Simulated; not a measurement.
C₂H₅O₂ (SMILES CC(=O)[OH2+]), charge +1, singlet, at the geometry of the source list; PBE/6-31G* run with an electronic-structure code.

The input:
Input:
```yaml
crystal:
  periodic: [false, false, false]
  atoms:
    - {symbol: C, position_ang: [-0.07943100, 0.61048000, -0.06917100]}
    - {symbol: O, position_ang: [0.08695300, 1.81600400, -0.06917100]}
    - {symbol: O, position_ang: [-1.31588000, 0.04088400, -0.06917100]}
    - {symbol: H, position_ang: [-1.94707700, 0.78950200, -0.06917100]}
    - {symbol: C, position_ang: [0.99434500, -0.43682800, -0.06917100]}
    - {symbol: H, position_ang: [1.96875800, 0.04778500, -0.06917100]}
    - {symbol: H, position_ang: [0.88923000, -1.07243300, 0.81257600]}
    - {symbol: H, position_ang: [0.88923000, -1.07243300, -0.95091800]}
    - {symbol: H, position_ang: [-1.48613000, -0.72296300, 0.55336600]}
basis:
  gaussian:
    orbitals: 6-31G*
hamiltonian:
  xc: pbe
total_charge: 1
```

It wrote (shortened):

```
Functional definition: PBE
828 factors; their error is unknown
mean field evaluation 1: about -6218.4294 eV, gradient 8.8e1 eV
mean field evaluation 2: about -6152.0226 eV, gradient 1.7e2 eV
mean field evaluation 4: about -6232.9150 eV, gradient 1.3e1 eV
mean field evaluation 8: about -6233.3776 eV, gradient 2.9e-1 eV
mean field evaluation 16: about -6233.3259 eV, gradient 3.5e-4 eV
mean field -6233.32592685 eV, -229.0705027115 hartree, gradient 5.8e-5 eV, S^2 0.000000; 0 other end points of the search recorded, 0 dependent functions left out
reference -6233.32594531 eV, -229.0705033902 hartree; 16, 16 occupied and 54, 54 virtual orbitals, 828 factors
Total energy: -6233.32594531 eV, -229.0705033902 hartree
```
